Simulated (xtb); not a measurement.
xtb input (GFN-FF):

```bash
xtb mol.xyz --gfnff --opt tight --chrg 0 --uhf 0
```
mol.xyz:
```
6

C      0.01118773     0.75889942    -0.01238914
C      1.30488840     1.02329449     0.00343307
Cl    -0.63700773    -0.85323169     0.00417952
H     -0.75905041     1.51625302    -0.03695357
H      2.05291747     0.24314247     0.02802818
H      1.63880765     2.05237986    -0.00839007
```

Output:

```
           -------------------------------------------------
          |                Calculation Setup                |
           -------------------------------------------------

          ==================== Thresholds ====================
          CN  :   150.00000
          rep :   500.00000
          disp:  2500.00000
          HB1 :   250.00000
          HB2 :   450.00000

          Pauling EN used:
          Z : 1  EN :  2.20
          Z : 6  EN :  2.55
          Z :17  EN :  3.16
          electric field strengths (au): 0.000

           -------------------------------------------------
          |           Force Field Initialization            |
           -------------------------------------------------

          distances ...
          ----------------------------------------
          generating topology and atomic info file ...
          pair mat ...
          computing topology distances matrix with Floyd-Warshall algo ...
          making topology EEQ charges ...
          #fragments for EEQ constrain: 1
          ----------------------------------------
          generating topology and atomic info file ...
          pair mat ...
          computing topology distances matrix with Floyd-Warshall algo ...
          making topology EEQ charges ...
          #fragments for EEQ constrain: 1
          rings ...
          # BATM   8
          # H in HB   3
          doing iterative Hueckel for 1 subsystem(s) ...

  atom   neighbors  erfCN metchar sp-hybrid imet pi  qest     coordinates
    1  C       3    2.78   0.00         2    0    1   0.005    0.021142    1.434112   -0.023412
    2  C       3    2.82   0.00         2    0    1  -0.048    2.465882    1.933746    0.006488
    3  Cl      1    1.02   0.00         0    0    1  -0.130   -1.203770   -1.612374    0.007898
    4  H       1    0.97   0.00         0    0    0   0.057   -1.434397    2.865303   -0.069832
    5  H       1    0.97   0.00         0    0    0   0.058    3.879452    0.459473    0.052966
    6  H       1    0.97   0.00         0    0    0   0.058    3.096898    3.878436   -0.015855

          #atoms :   6
          #bonds :   5
          #angl  :   6
          #tors  :   6
          #nmol  :   1
          #optfrag :   1
           -------------------------------------------------
          |                   G F N - F F                   |
          |          A general generic force-field          |
          |                  Version 1.0.3                  |
           -------------------------------------------------
          Number of HB bonds (bound hydrogen)     42
          Number of HB bonds (unbound hydrogen)   12
[...]
------------------------------------------------------------------------

 ANCopt (total)                0 d,  0 h,  0 min,  0.002 sec
 optimizer setup                ...        0 min,  0.000 sec (  4.747%)
 model hessian                  ...        0 min,  0.000 sec (  7.351%)
 ANC generation                 ...        0 min,  0.000 sec ( 10.778%)
 coordinate transformation      ...        0 min,  0.000 sec (  1.705%)
 single point calculation       ...        0 min,  0.000 sec ( 27.693%)
 optimization log               ...        0 min,  0.000 sec ( 15.048%)
 hessian update                 ...        0 min,  0.000 sec (  1.183%)
 rational function              ...        0 min,  0.000 sec ( 15.920%)

================
 final structure:
================
6
 xtb: 6.7.1
C           -0.01226839361774        0.76511115189265       -0.01285821023289
C            1.28150581472216        1.02849546221910        0.00298188150300
Cl          -0.56232157920031       -0.86210583627196        0.00549255509216
H           -0.75054090601348        1.54521694408682       -0.03730021404047
H            1.99727505567918        0.23026210730636        0.02737263746477
H            1.65809311843019        2.03375774076703       -0.00778065978657

 Bond Distances (Angstroems)
 ---------------------------
C1-C2=1.3204         C1-Cl3=1.7178        C1-H4=1.0743         C2-C1=1.3204         C2-H5=1.0724         C2-H6=1.0735
Cl3-C1=1.7178        H4-C1=1.0743         H5-C2=1.0724         H6-C2=1.0735
 C  H  Rav=1.0734 sigma=0.0008  Rmin=1.0724  Rmax=1.0743     3
 C  C  Rav=1.3204 sigma=0.0000  Rmin=1.3204  Rmax=1.3204     1
 Cl C  Rav=1.7178 sigma=0.0000  Rmin=1.7178  Rmax=1.7178     1

 selected bond angles (degree)
 --------------------
Cl3-C1-C2=120.17               H4-C1-C2=121.92                H4-C1-Cl3=117.91               H5-C2-C1=120.38
H6-C2-C1=122.03                H6-C2-H5=117.59

 selected dihedral angles (degree)
 ---------------------------------
H5-C2-C1-Cl3=  0.00           H5-C2-C1-H4=180.00            H6-C2-C1-Cl3=180.00           H6-C2-C1-H4=  0.00
           -------------------------------------------------
          |                Final Singlepoint                |
           -------------------------------------------------
         :::::::::::::::::::::::::::::::::::::::::::::::::::::
         ::                     SUMMARY                     ::
         :::::::::::::::::::::::::::::::::::::::::::::::::::::
         :: total energy              -0.884611589690 Eh    ::
         :: gradient norm              0.000079884412 Eh/a0 ::
         ::.................................................::
         :: bond energy               -0.921770261561 Eh    ::
         :: angle energy               0.000267278391 Eh    ::
         :: torsion energy             0.000000000000 Eh    ::
         :: repulsion energy           0.045639932243 Eh    ::
         :: electrostat energy        -0.006804859206 Eh    ::
         :: dispersion energy         -0.001909955624 Eh    ::
         :: HB energy                 -0.000000000116 Eh    ::
         :: XB energy                  0.000000000000 Eh    ::
         :: bonded atm energy         -0.000033723818 Eh    ::
         :: external energy            0.000000000000 Eh    ::
         :: add. restraining           0.000000000000 Eh    ::
         :: total charge               0.000000000000 e     ::
         :::::::::::::::::::::::::::::::::::::::::::::::::::::

           -------------------------------------------------
          |                Property Printout                |
           -------------------------------------------------

molecular dipole:
                 x           y           z       tot (Debye)
 q only:        0.378       0.568      -0.004       1.734
           -------------------------------------------------
          |                Geometry Summary                 |
           -------------------------------------------------

      molecular mass/u    :       62.4982316
   center of mass at/Å    :       -0.0282181      -0.0829170       0.0009321
  moments of inertia/u·Å² :        0.9130525E+01   0.8140667E+02   0.9053719E+02
rotational constants/cm⁻¹ :        0.1846294E+01   0.2070793E+00   0.1861957E+00

 * 5 selected distances

     #   Z          #   Z                                           value/Å
     1   6 C        2   6 C                                       1.3204068
     1   6 C        3  17 Cl                                      1.7177692 (max)
     1   6 C        4   1 H                                       1.0743412
     2   6 C        5   1 H                                       1.0724259 (min)
     2   6 C        6   1 H                                       1.0735391

 * 3 distinct bonds (by element types)

   Z      Z             #   av. dist./Å        max./Å        min./Å
   1 H    6 C           3     1.0734354     1.0743412     1.0724259
   6 C    6 C           1     1.3204068     1.3204068     1.3204068
   6 C   17 Cl          1     1.7177692     1.7177692     1.7177692

optimized geometry written to: xtbopt.xyz

           -------------------------------------------------
          | TOTAL ENERGY               -0.884611589690 Eh   |
          | GRADIENT NORM               0.000079884412 Eh/α |
Note: The following floating-point exceptions are signalling: IEEE_UNDERFLOW_FLAG IEEE_DENORMAL
normal termination of xtb
           -------------------------------------------------
########################################################################
[WARNING] Runtime exception occurred
-1- gfnff_setup: Could not read topology file.
########################################################################

------------------------------------------------------------------------
------------------------------------------------------------------------
 total:
 SCF:
 ANC optimizer:
```
